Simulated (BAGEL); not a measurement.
# doublet C3H5S at 4 levels

We compute a comparison of 4 runs (UHF/STO-3G, ROHF/6-31G*, UHF/6-31G*, ROHF/cc-pVDZ) of doublet C3H5S. 

The calculation is run with BAGEL 1.2.2.

2 further runs of the same task are left out: 2 set aside as unsound or not needed. Runs told in other sessions of the task aren't counted.

### 1 Starting point

C3H5S: 9 atoms, total charge 0, spin state doublet. As SMILES of the parent species, `C/C=C\[S-]`. The coordinates come from a GFN2-xTB relaxation. That shape belongs to the parent species and isn't relaxed for this state.

Bond lengths: C1–C2 1.500 Å, C2–C3 1.343 Å, C3–S4 1.706 Å, C1–H5 1.093 Å, C1–H6 1.094 Å, C1–H7 1.092 Å, C2–H8 1.087 Å, C3–H9 1.094 Å. Some angles: C1–C2–C3 122.8°, C2–C3–S4 126.7°, C1–C2–H8 117.3°, C3–C2–H8 119.9°, C2–C1–H5 110.6°, C2–C1–H6 110.7°, C2–C1–H7 111.4°, C2–C3–H9 118.2°, S4–C3–H9 115.1°, H5–C1–H6 106.5°.

### 2 A single-point energy at UHF/STO-3G (density fitting with qzvpp-jkfit) (run 1)

The input, hf.json:

```json
{ "bagel" : [

{
  "title" : "molecule",
  "basis" : "sto-3g",
  "df_basis" : "qzvpp-jkfit",
  "angstrom" : true,
  "geometry" : [
    { "atom" : "C", "xyz" : [   -0.024810,    0.977890,   -0.594420 ] },
    { "atom" : "C", "xyz" : [    0.582860,   -0.195150,    0.116670 ] },
    { "atom" : "C", "xyz" : [   -0.153720,   -1.153650,    0.701210 ] },
    { "atom" : "S", "xyz" : [   -1.856250,   -1.238310,    0.756600 ] },
    { "atom" : "H", "xyz" : [   -0.673770,    0.640950,   -1.407330 ] },
    { "atom" : "H", "xyz" : [   -0.653960,    1.558410,    0.086230 ] },
    { "atom" : "H", "xyz" : [    0.742920,    1.635550,   -1.008010 ] },
    { "atom" : "H", "xyz" : [    1.668020,   -0.250310,    0.148670 ] },
    { "atom" : "H", "xyz" : [    0.368710,   -1.975370,    1.200380 ] }
  ]
},
{
  "title" : "uhf",
  "nopen" : 1
},
{
  "title" : "print",
  "file" : "orbitals.molden",
  "orbitals" : true
}

]}
```

Command:

```bash
$ BAGEL_NUM_THREADS=1 BAGEL hf.json > hf.out
```

Output:

```text
* using 1 threads per process

  ===============================================================
  ===============================================================

  *** Geometry ***

  { "atom" : "C", "xyz" : [     -0.046884,      1.847944,     -1.123291 ] },
  { "atom" : "C", "xyz" : [      1.101446,     -0.368780,      0.220474 ] },
  { "atom" : "C", "xyz" : [     -0.290489,     -2.180083,      1.325095 ] },
  { "atom" : "S", "xyz" : [     -3.507804,     -2.340067,      1.429767 ] },
  { "atom" : "H", "xyz" : [     -1.273241,      1.211220,     -2.659468 ] },
  { "atom" : "H", "xyz" : [     -1.235805,      2.944968,      0.162951 ] },
  { "atom" : "H", "xyz" : [      1.403915,      3.090742,     -1.904863 ] },
  { "atom" : "H", "xyz" : [      3.152101,     -0.473017,      0.280946 ] },
  { "atom" : "H", "xyz" : [      0.696761,     -3.732908,      2.268389 ] },

  Number of auxiliary basis functions:      443

  Since a DF basis is specified, we compute 2- and 3-index integrals:
    o Being stored without compression. Storage requirement is 0.003 GB

  Number of basis functions:       29
  Number of electrons      :       39

    * METHOD: MOLECULE                             0.13

  *** Open-shell HF ***

  === Nuclear Repulsion ===
   141.7933846899

      * DIIS with orbital gradients will be used.

  === UHF iteration (sto-3g) ===
      0       -508.09915404          0.03182461           0.03
      1       -508.20153464          0.01734580           0.03
      2       -508.23607324          0.00699771           0.03
      3       -508.24653527          0.00228813           0.03
      4       -508.25419590          0.00089025           0.03
      5       -508.25626722          0.00033993           0.03
      6       -508.25704449          0.00024355           0.03
      7       -508.25764488          0.00017161           0.03
      8       -508.25822862          0.00003081           0.03
      9       -508.25824323          0.00001193           0.03
     10       -508.25824574          0.00000511           0.03
     11       -508.25824629          0.00000129           0.03
     12       -508.25824635          0.00000069           0.03
     13       -508.25824636          0.00000046           0.03
     14       -508.25824636          0.00000039           0.03
     15       -508.25824636          0.00000036           0.02
     16       -508.25824636          0.00000029           0.03
     17       -508.25824636          0.00000027           0.03
     18       -508.25824637          0.00000021           0.03
     19       -508.25824637          0.00000007           0.03
     20       -508.25824637          0.00000003           0.03
     21       -508.25824637          0.00000002           0.03
     22       -508.25824637          0.00000001           0.03
    * SCF iteration converged.

    * S^2 (UHF) is 1.0650

    * Permanent dipole moment:
           (   -0.288873,    -0.121862,     0.074298) a.u.

    * METHOD: UHF                                  0.77

    * METHOD: PRINT                                0.00

  ===============================================================
```

Run time: 1.1 s. Hardware: 1 thread of Arm Neoverse V2, shared host.

### 3 The energy at ROHF/6-31G(d) (density fitting with qzvpp-jkfit, spherical functions) (run 2)

The input, input.json:

```json
{ "bagel": [

{
  "title": "molecule",
  "basis": "6-31gs.json",
  "df_basis": "qzvpp-jkfit",
  "angstrom": true,
  "geometry": [
    { "atom": "C", "xyz": [   -0.024810,    0.977890,   -0.594420 ] },
    { "atom": "C", "xyz": [    0.582860,   -0.195150,    0.116670 ] },
    { "atom": "C", "xyz": [   -0.153720,   -1.153650,    0.701210 ] },
    { "atom": "S", "xyz": [   -1.856250,   -1.238310,    0.756600 ] },
    { "atom": "H", "xyz": [   -0.673770,    0.640950,   -1.407330 ] },
    { "atom": "H", "xyz": [   -0.653960,    1.558410,    0.086230 ] },
    { "atom": "H", "xyz": [    0.742920,    1.635550,   -1.008010 ] },
    { "atom": "H", "xyz": [    1.668020,   -0.250310,    0.148670 ] },
    { "atom": "H", "xyz": [    0.368710,   -1.975370,    1.200380 ] }
  ]
},
{ "title": "rohf", "nopen": 1 },
{ "title": "print", "file": "orbitals.molden", "orbitals": true }

]}
```

The basis set 6-31G* is read from a file made from the Basis Set Exchange's data (not shown).

Command:

```bash
$ BAGEL_NUM_THREADS=1 BAGEL input.json > input.out
```

Output:

```text
* using 1 threads per process

  ===============================================================
  ===============================================================

  *** Geometry ***

  { "atom" : "C", "xyz" : [     -0.046884,      1.847944,     -1.123291 ] },
  { "atom" : "C", "xyz" : [      1.101446,     -0.368780,      0.220474 ] },
  { "atom" : "C", "xyz" : [     -0.290489,     -2.180083,      1.325095 ] },
  { "atom" : "S", "xyz" : [     -3.507804,     -2.340067,      1.429767 ] },
  { "atom" : "H", "xyz" : [     -1.273241,      1.211220,     -2.659468 ] },
  { "atom" : "H", "xyz" : [     -1.235805,      2.944968,      0.162951 ] },
  { "atom" : "H", "xyz" : [      1.403915,      3.090742,     -1.904863 ] },
  { "atom" : "H", "xyz" : [      3.152101,     -0.473017,      0.280946 ] },
  { "atom" : "H", "xyz" : [      0.696761,     -3.732908,      2.268389 ] },

  Number of auxiliary basis functions:      443

  Since a DF basis is specified, we compute 2- and 3-index integrals:
    o Being stored without compression. Storage requirement is 0.017 GB

  Number of basis functions:       70
  Number of electrons      :       39

    * METHOD: MOLECULE                             0.17

  *** Open-shell HF ***

  === Nuclear Repulsion ===
   141.7933846899

      * DIIS with orbital gradients will be used.

  === ROHF iteration (6-31gs.json) ===
      0       -513.89750192          0.02496296           0.09
      1       -513.96552040          0.00752123           0.09
      2       -513.97260873          0.00312093           0.09
      3       -513.97431330          0.00132017           0.08
      4       -513.97543048          0.00094866           0.09
      5       -513.97611166          0.00084350           0.09
      6       -513.97747739          0.00039525           0.09
      7       -513.97819501          0.00012268           0.09
      8       -513.97850810          0.00004833           0.09
      9       -513.97850736          0.00003707           0.09
     10       -513.97846116          0.00001200           0.09
     11       -513.97848400          0.00000373           0.08
     12       -513.97848367          0.00000186           0.08
     13       -513.97848459          0.00000051           0.09
     14       -513.97848412          0.00000042           0.09
     15       -513.97848406          0.00000040           0.09
     16       -513.97848405          0.00000037           0.08
     17       -513.97848407          0.00000031           0.09
     18       -513.97848408          0.00000013           0.09
     19       -513.97848408          0.00000007           0.09
     20       -513.97848407          0.00000004           0.09
     21       -513.97848408          0.00000001           0.09
     22       -513.97848408          0.00000001           0.09
    * SCF iteration converged.

    * S^2 (ROHF) is 0.7500

    * Permanent dipole moment:
           (   -0.854640,    -0.417308,     0.254985) a.u.

    * METHOD: ROHF                                 2.11

    * METHOD: PRINT                                0.01

  ===============================================================
```

Wall time 2.5 s (1 thread of Arm Neoverse V2, shared host); peak memory 0.094 GiB.

### 4 A single-point energy at UHF/6-31G(d) (density fitting with qzvpp-jkfit, spherical functions) (run 3)

The input, calc.json:

```json
{ "bagel" : [

{
  "title" : "molecule",
  "basis" : "6-31gs.json",
  "df_basis" : "qzvpp-jkfit",
  "angstrom" : true,
  "geometry" : [
    { "atom" : "C", "xyz" : [      -0.024810,       0.977890,      -0.594420 ] },
    { "atom" : "C", "xyz" : [       0.582860,      -0.195150,       0.116670 ] },
    { "atom" : "C", "xyz" : [      -0.153720,      -1.153650,       0.701210 ] },
    { "atom" : "S", "xyz" : [      -1.856250,      -1.238310,       0.756600 ] },
    { "atom" : "H", "xyz" : [      -0.673770,       0.640950,      -1.407330 ] },
    { "atom" : "H", "xyz" : [      -0.653960,       1.558410,       0.086230 ] },
    { "atom" : "H", "xyz" : [       0.742920,       1.635550,      -1.008010 ] },
    { "atom" : "H", "xyz" : [       1.668020,      -0.250310,       0.148670 ] },
    { "atom" : "H", "xyz" : [       0.368710,      -1.975370,       1.200380 ] }
  ]
},

{
  "title" : "uhf",
  "nopen" : 1
},

{
  "title" : "print",
  "file" : "orbitals.molden",
  "orbitals" : true
}

]}
```

The basis set 6-31G* is read from a file made from the Basis Set Exchange's data (not shown).

Command:

```bash
$ BAGEL_NUM_THREADS=1 BAGEL calc.json > calc.out
```

Output:

```text
* using 1 threads per process

  ===============================================================
  ===============================================================

  *** Geometry ***

  { "atom" : "C", "xyz" : [     -0.046884,      1.847944,     -1.123291 ] },
  { "atom" : "C", "xyz" : [      1.101446,     -0.368780,      0.220474 ] },
  { "atom" : "C", "xyz" : [     -0.290489,     -2.180083,      1.325095 ] },
  { "atom" : "S", "xyz" : [     -3.507804,     -2.340067,      1.429767 ] },
  { "atom" : "H", "xyz" : [     -1.273241,      1.211220,     -2.659468 ] },
  { "atom" : "H", "xyz" : [     -1.235805,      2.944968,      0.162951 ] },
  { "atom" : "H", "xyz" : [      1.403915,      3.090742,     -1.904863 ] },
  { "atom" : "H", "xyz" : [      3.152101,     -0.473017,      0.280946 ] },
  { "atom" : "H", "xyz" : [      0.696761,     -3.732908,      2.268389 ] },

  Number of auxiliary basis functions:      443

  Since a DF basis is specified, we compute 2- and 3-index integrals:
    o Being stored without compression. Storage requirement is 0.017 GB

  Number of basis functions:       70
  Number of electrons      :       39

    * METHOD: MOLECULE                             0.17

  *** Open-shell HF ***

  === Nuclear Repulsion ===
   141.7933846899

      * DIIS with orbital gradients will be used.

  === UHF iteration (6-31gs.json) ===
      0       -513.89750192          0.02496296           0.08
      1       -513.97371376          0.00755292           0.08
      2       -513.98480547          0.00314139           0.08
      3       -513.98815235          0.00115973           0.09
      4       -513.99064500          0.00070193           0.08
      5       -513.99179559          0.00046725           0.08
      6       -513.99289711          0.00018302           0.09
      7       -513.99301884          0.00010124           0.08
      8       -513.99305289          0.00005672           0.08
      9       -513.99307382          0.00003252           0.08
     10       -513.99308495          0.00001155           0.08
     11       -513.99308603          0.00000798           0.09
     12       -513.99308677          0.00000228           0.09
     13       -513.99308681          0.00000136           0.09
     14       -513.99308682          0.00000102           0.09
     15       -513.99308683          0.00000081           0.08
     16       -513.99308683          0.00000071           0.08
     17       -513.99308683          0.00000059           0.08
     18       -513.99308683          0.00000044           0.08
     19       -513.99308683          0.00000026           0.09
     20       -513.99308684          0.00000014           0.09
     21       -513.99308684          0.00000008           0.09
     22       -513.99308684          0.00000005           0.09
     23       -513.99308684          0.00000002           0.08
     24       -513.99308684          0.00000001           0.09
    * SCF iteration converged.

    * S^2 (UHF) is 0.9393

    * Permanent dipole moment:
           (   -0.814596,    -0.326050,     0.199472) a.u.

    * METHOD: UHF                                  2.22

    * METHOD: PRINT                                0.01

  ===============================================================
```

It took 2.6 s on 1 thread of Arm Neoverse V2, shared host; peak memory 0.093 GiB.

### 5 A single-point energy at ROHF/cc-pVDZ (density fitting with qzvpp-jkfit) (run 4)

Changes to input.json since step 3:

```diff
@@ -4,3 +4,3 @@
   "title": "molecule",
-  "basis": "6-31gs.json",
+  "basis": "cc-pvdz.json",
   "df_basis": "qzvpp-jkfit",
```

The basis set cc-pVDZ is read from a file made from the Basis Set Exchange's data (not shown).

Command:

```bash
$ BAGEL_NUM_THREADS=1 BAGEL input.json > input.out
```

Output:

```text
* using 1 threads per process

  ===============================================================
  ===============================================================

  *** Geometry ***

  { "atom" : "C", "xyz" : [     -0.046884,      1.847944,     -1.123291 ] },
  { "atom" : "C", "xyz" : [      1.101446,     -0.368780,      0.220474 ] },
  { "atom" : "C", "xyz" : [     -0.290489,     -2.180083,      1.325095 ] },
  { "atom" : "S", "xyz" : [     -3.507804,     -2.340067,      1.429767 ] },
  { "atom" : "H", "xyz" : [     -1.273241,      1.211220,     -2.659468 ] },
  { "atom" : "H", "xyz" : [     -1.235805,      2.944968,      0.162951 ] },
  { "atom" : "H", "xyz" : [      1.403915,      3.090742,     -1.904863 ] },
  { "atom" : "H", "xyz" : [      3.152101,     -0.473017,      0.280946 ] },
  { "atom" : "H", "xyz" : [      0.696761,     -3.732908,      2.268389 ] },

  Number of auxiliary basis functions:      443

  Since a DF basis is specified, we compute 2- and 3-index integrals:
    o Being stored without compression. Storage requirement is 0.026 GB

  Number of basis functions:       85
  Number of electrons      :       39

    * METHOD: MOLECULE                             0.18

  *** Open-shell HF ***

  === Nuclear Repulsion ===
   141.7933846899

      * DIIS with orbital gradients will be used.

  === ROHF iteration (cc-pvdz.json) ===
      0       -513.89490496          0.02440585           0.11
      1       -513.98625194          0.01068551           0.11
      2       -513.99963400          0.00587775           0.11
      3       -514.00487960          0.00146921           0.11
      4       -514.00606035          0.00090479           0.11
      5       -514.00678859          0.00074849           0.11
      6       -514.00784187          0.00026881           0.11
      7       -514.00857911          0.00009831           0.11
      8       -514.00871601          0.00005009           0.11
      9       -514.00872398          0.00002417           0.11
     10       -514.00868601          0.00001029           0.11
     11       -514.00870959          0.00000313           0.11
     12       -514.00870552          0.00000152           0.11
     13       -514.00870627          0.00000038           0.11
     14       -514.00870587          0.00000031           0.11
     15       -514.00870584          0.00000029           0.11
     16       -514.00870584          0.00000027           0.11
     17       -514.00870584          0.00000024           0.11
     18       -514.00870583          0.00000013           0.11
     19       -514.00870585          0.00000007           0.11
     20       -514.00870586          0.00000004           0.11
     21       -514.00870586          0.00000002           0.11
     22       -514.00870586          0.00000001           0.11
     23       -514.00870585          0.00000000           0.11
    * SCF iteration converged.

    * S^2 (ROHF) is 0.7500

    * Permanent dipole moment:
           (   -0.797869,    -0.406602,     0.248250) a.u.

    * METHOD: ROHF                                 2.77

    * METHOD: PRINT                                0.01

  ===============================================================
```

It took 3.3 s on 1 thread of Arm Neoverse V2, shared host; peak memory 0.11 GiB.

### 6 All runs side by side

| run | level | energy (Eh) | dipole moment (D) | ⟨S²⟩ | wall time |
| --- | --- | --- | --- | --- | --- |
| 1 | UHF/STO-3G (density fitting with qzvpp-jkfit) | -508.258246 | 0.82 | 1.065 | 1.1 s |
| 2 | ROHF/6-31G* (density fitting with qzvpp-jkfit, spherical functions) | -513.978484 | 2.50 | 0.750 | 2.5 s |
| 3 | UHF/6-31G* (density fitting with qzvpp-jkfit, spherical functions) | -513.993087 | 2.29 | 0.939 | 2.6 s |
| 4 | ROHF/cc-pVDZ (density fitting with qzvpp-jkfit) | -514.008706 | 2.36 | 0.750 | 3.3 s |

### 7 Results

```
            quantity          value
 run 4: total energy  -514.00871 Eh
run 4: dipole moment         2.36 D
         run 4: ⟨S²⟩          0.750
```

In words: The dipole moment (its size) runs from 0.82 D (UHF/STO-3G) to 2.50 D (ROHF/6-31G*). The two ends differ in method and basis. In run 1 the basis is minimal, so the values are rough. Spin contamination of the reference: run 1 ⟨S²⟩ = 1.06, run 3 ⟨S²⟩ = 0.94. All runs together took 9.4 s, the longest 3.3 s.
